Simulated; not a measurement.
System: fluorite CeO2. Method: PBE (PAW).

Run with plane-wave cutoff 520 eV, 8×8×8 k mesh, perturbation theory, force constants from a 4×4×4 q mesh, no spin polarisation, scalar-relativistic PAW data made under PBE.

Quasi-harmonic lattice constant against temperature at zero pressure (zero-point motion included); the last value is withheld.

| T (K) | lattice constant (Å) |
|---|---|
| 300 | 5.4909 |
| 400 | 5.4990 |
| 500 | 5.5080 |
| 600 | 5.5180 |
| 700 | 5.5291 |
| 800 | ? |

Question: Fit a straight line to the rows shown and predict the value at 800 K, and give the mean linear expansion coefficient over the rows shown.

Answer: Means: 500 K and 5.50900 Å. Σ(T − T̄)(y − ȳ) = 9.5400 and Σ(T − T̄)² = 100000, so the slope is 9.54e-05 Å/K. Divided by the mean, α = 17.3 × 10⁻⁶/K. At 800 K: 5.50900 + (9.54e-05) × 300 = 5.5376 Å. The run gives 5.5419 Å.

At 300 K the run's own coefficient is 13.9 × 10⁻⁶/K.

Anharmonicity beyond the change of volume is left out.
